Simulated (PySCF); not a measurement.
How the method moves the HOMO and LUMO of isoxazole

Species: isoxazole, C3H3NO.
Z-matrix (Å and degrees, PBE0-D3(BJ)/def2-SVP geometry), rows numbered from 1:
```
C 
C   1  1.4216
N   2  1.3073  1  111.78
O   3  1.3609  2  105.85  1     0.00
C   4  1.3326  3  109.87  2     0.02
H   1  1.0862  2  128.94  3  -179.98
H   2  1.0900  1  128.98  3  -180.00
H   5  1.0882  1  133.82  2  -179.96
```

Basis pcSseg-2 throughout (PySCF), one geometry. Geometry: PBE0-D3(BJ)/def2-SVP; no solvent, vibrations or thermal averaging.

**Question.** How do the orbital energies, the gap and the dipole change with the method?

**Answer.** 
```
   method                    kind  HOMO (eV)  LUMO (eV)  gap (eV)  μ (D)  SCF cycles
     BLYP                     GGA      -6.61      -1.43      5.18   2.87          16
    B97-D                     GGA      -6.69      -1.46      5.23   2.85          16
      KT2                     GGA      -6.72      -1.48      5.24   2.82          16
     OPBE                     GGA      -6.72      -1.41      5.31   2.74          17
      KT3                     GGA      -6.73      -1.48      5.24   2.78          16
      PBE                     GGA      -6.77      -1.53      5.24   2.82          16
     BP86                     GGA      -6.85      -1.61      5.24   2.85          16
      LDA                     LDA      -7.00      -1.76      5.23   2.93          15
    B97-2           global hybrid      -7.61      -0.61      6.99   2.93          14
    B3LYP           global hybrid      -7.66      -0.82      6.85   2.98          14
     PBE0           global hybrid      -7.87      -0.55      7.32   2.95          14
 mPW1PW91           global hybrid      -7.89      -0.57      7.32   2.96          14
BHandHLYP           global hybrid      -8.81       0.48      9.29   3.12          13
CAM-B3LYP  range-separated hybrid      -9.21       0.56      9.77   3.05          13
  wB97X-D  range-separated hybrid      -9.71       1.28     10.98   3.00          13
       HF            Hartree–Fock     -10.15       2.65     12.79   3.27          12
  LC-wPBE  range-separated hybrid     -10.58       1.74     12.32   3.03          14
```

The HOMO spans 3.97 eV, from BLYP down to LC-wPBE, and the gap runs from 5.18 eV (BLYP) to 12.79 eV (HF). Over the methods BLYP (0 %), B97-D (0 %), KT2 (0 %), OPBE (0 %), KT3 (0 %), PBE (0 %), BP86 (0 %), LDA (0 %), B97-2 (21 %), B3LYP (20 %), PBE0 (25 %), mPW1PW91 (25 %), BHandHLYP (50 %), HF (100 %), a straight line through the gap against the share of exact exchange rises by 0.77 eV for each 10 % (correlation coefficient 0.999). The dipole ranges from 2.74 D (OPBE) to 3.27 D (HF). This basis has no diffuse functions.

Reference dipole: 2.90 D (measured, gas; NIST CCCBDB Release 22 (SRD 101), experimental dipoles); nearest here: BLYP (2.87 D), LDA (2.93 D) and B97-2 (2.93 D). 

The vertical ΔSCF ionisation energy at CAM-B3LYP/def2-SVPD is 10.29 eV; −ε(HOMO) comes closest to it with HF (10.15 eV).

Cost: 17 timed runs behind this (inputs of 8 atoms) took 7.6 to 40 s of wall time each (median 24 s), on one thread of Intel Xeon Platinum 8488C (where recorded). Of these: HF/pcSseg-2 NMR shielding, 7.6 s; BHandHLYP/pcSseg-2 NMR shielding, 19 s; B97-D/pcSseg-2 NMR shielding, 24 s; BP86/pcSseg-2 NMR shielding, 24 s; CAM-B3LYP/pcSseg-2 NMR shielding, 26 s; LC-wPBE/pcSseg-2 NMR shielding, 40 s. The times give a sense of scale, and aren't a controlled comparison. Some hosts were shared with other jobs.
